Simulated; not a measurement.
## Molecular dynamics, step by step

C2H5FO2, singlet, PBE0-D4/cc-pVDZ. Settings (timestep in fs, temperature in K; T counts 24 degrees of freedom):

```yaml
hamiltonian: {xc: pbe0, dispersion: d4}
md: {n_steps: 60, timestep: 0.5, temperature: 1000, ensemble: nve, seed: 17, initial_velocities: maxwell_boltzmann}
```

Start, the saddle point found with PBE0-D4 in triple zeta (not stationary at another level):

H1  (-1.662, -0.599, -0.594)
O2  (-0.916, -0.834, 0.213)
C3  (0.011, 0.013, 0.033)
C4  (1.206, -0.020, 0.911)
O5  (-0.051, 0.873, -0.897)
H6  (-1.026, 0.654, -1.409)
F7  (-2.101, 0.034, -1.582)
H8  (1.603, 0.984, 1.043)
H9  (1.972, -0.625, 0.417)
H10  (0.964, -0.481, 1.866)
(Å)

```csv
step,time (fs),potential energy less the start (meV),kinetic energy (meV),T (K)
0,0.00,0.0,1034.1,1000
4,2.00,274.0,764.1,739
8,4.00,469.4,569.3,550
12,6.00,377.2,659.7,638
16,8.00,323.8,712.4,689
20,10.00,392.1,645.7,624
24,12.00,192.2,841.1,813
28,14.00,287.6,749.8,725
32,16.00,386.7,650.3,629
36,18.00,461.9,576.2,557
40,20.00,234.3,801.6,775
44,22.00,288.7,744.7,720
48,24.00,319.8,713.7,690
52,26.00,238.2,797.3,771
56,28.00,540.1,498.1,482
60,30.00,422.6,615.4,595
```

Step 4, positions (Å) and forces (eV/Å):

```tsv
atom	x	y	z	Fx	Fy	Fz
H1	-1.635	-0.687	-0.620	0.245	0.684	0.265
O2	-0.911	-0.824	0.208	0.114	-0.894	0.041
C3	0.042	0.007	0.017	-1.688	-0.060	0.014
C4	1.196	-0.021	0.915	-0.443	-0.497	3.045
O5	-0.047	0.872	-0.891	0.360	0.602	-0.930
H6	-1.062	0.674	-1.488	-0.352	-0.743	0.805
F7	-2.124	0.036	-1.583	0.649	0.305	-0.261
H8	1.605	0.961	1.073	0.183	0.804	-0.104
H9	1.975	-0.614	0.512	1.088	-0.912	-0.826
H10	1.004	-0.477	1.979	-0.155	0.712	-2.048
```

Step 44, positions (Å) and forces (eV/Å):

```json
{"atom": "H1", "x": "-1.567", "y": "-0.699", "z": "-0.337", "Fx": "-1.012", "Fy": "0.029", "Fz": "-1.064"}
{"atom": "O2", "x": "-0.803", "y": "-0.903", "z": "0.199", "Fx": "1.340", "Fy": "0.055", "Fz": "1.165"}
{"atom": "C3", "x": "0.122", "y": "0.032", "z": "0.003", "Fx": "0.517", "Fy": "1.741", "Fz": "-2.155"}
{"atom": "C4", "x": "1.225", "y": "-0.009", "z": "1.055", "Fx": "-3.174", "Fy": "0.104", "Fz": "0.061"}
{"atom": "O5", "x": "0.056", "y": "0.879", "z": "-0.935", "Fx": "-0.284", "Fy": "-2.100", "Fz": "2.370"}
{"atom": "H6", "x": "-1.578", "y": "0.537", "z": "-1.548", "Fx": "3.766", "Fy": "2.409", "Fz": "0.128"}
{"atom": "F7", "x": "-2.325", "y": "0.078", "z": "-1.648", "Fx": "-3.590", "Fy": "-2.089", "Fz": "-0.370"}
{"atom": "H8", "x": "1.631", "y": "0.980", "z": "1.159", "Fx": "0.421", "Fy": "0.628", "Fz": "0.123"}
{"atom": "H9", "x": "1.968", "y": "-0.738", "z": "0.842", "Fx": "0.870", "Fy": "-0.945", "Fz": "-0.248"}
{"atom": "H10", "x": "0.585", "y": "-0.309", "z": "1.926", "Fx": "1.146", "Fy": "0.169", "Fz": "-0.009"}
```

Step 52, positions (Å) and forces (eV/Å):

```json
{"atom": "H1", "x": "-1.597", "y": "-0.670", "z": "-0.316", "Fx": "0.894", "Fy": "-0.558", "Fz": "-0.005"}
{"atom": "O2", "x": "-0.767", "y": "-0.929", "z": "0.204", "Fx": "-0.552", "Fy": "1.448", "Fz": "-0.401"}
{"atom": "C3", "x": "0.129", "y": "0.058", "z": "0.009", "Fx": "-0.201", "Fy": "-0.430", "Fz": "-1.075"}
{"atom": "C4", "x": "1.198", "y": "0.006", "z": "1.042", "Fx": "-0.373", "Fy": "-0.382", "Fz": "2.674"}
{"atom": "O5", "x": "0.073", "y": "0.860", "z": "-0.934", "Fx": "-0.641", "Fy": "-0.638", "Fz": "0.979"}
{"atom": "H6", "x": "-1.478", "y": "0.627", "z": "-1.634", "Fx": "-1.916", "Fy": "-1.474", "Fz": "0.025"}
{"atom": "F7", "x": "-2.367", "y": "0.087", "z": "-1.662", "Fx": "2.501", "Fy": "1.546", "Fz": "0.268"}
{"atom": "H8", "x": "1.713", "y": "0.968", "z": "1.266", "Fx": "-0.289", "Fy": "-0.443", "Fz": "-0.619"}
{"atom": "H9", "x": "1.950", "y": "-0.811", "z": "0.919", "Fx": "-0.441", "Fy": "0.436", "Fz": "-0.365"}
{"atom": "H10", "x": "0.633", "y": "-0.294", "z": "2.022", "Fx": "1.018", "Fy": "0.493", "Fz": "-1.482"}
```

Last step (60):

```
atom    x (Å)    y (Å)    z (Å)
  H1  -1.5361  -0.7150  -0.3196
  O2  -0.7339  -0.9435   0.2077
  C3   0.1344   0.0791   0.0034
  C4   1.1664   0.0182   1.0565
  O5   0.0835   0.8346  -0.9231
  H6  -1.4844   0.6161  -1.7022
  F7  -2.3983   0.1032  -1.6746
  H8   1.7659   0.9177   1.2864
  H9   1.8950  -0.8452   0.9359
 H10   0.7916  -0.2297   1.9803
```

The run took about 69 s on 4 CPU threads of an Arm Neoverse V1 (shared host).
